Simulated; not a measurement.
How the lattice parameter c of hexagonal-diamond Si (model structure) moves with the method

No measured value is used here.

| level (code) | value (Å) |
|---|---|
| LDA | (withheld) |
| PBE | 6.366 |
| PBEsol | 6.324 |
| PBE-D3(BJ) | 6.312 |
| PBE-D4 | 6.311 |
| rVV10 | (withheld) |
| r²SCAN | (withheld) |
| r²SCAN-D4 | 6.325 |
| r²SCAN+rVV10 | 6.333 |
| HSE06 | 6.327 |

Problem. Fill in the missing entries.

Solution. 
- LDA, value (Å): 6.289
- rVV10, value (Å): 6.391
- r²SCAN, value (Å): 6.342

K meshes differ between the levels. The program's density-functional and Hartree–Fock values are scalar-relativistic unless marked +SOC, with PAW data made under PBE.

A model structure was made by putting elements into a prototype or built by hand; it is no filed structure, need not be a known phase, and can be a saddle point held by its symmetry.
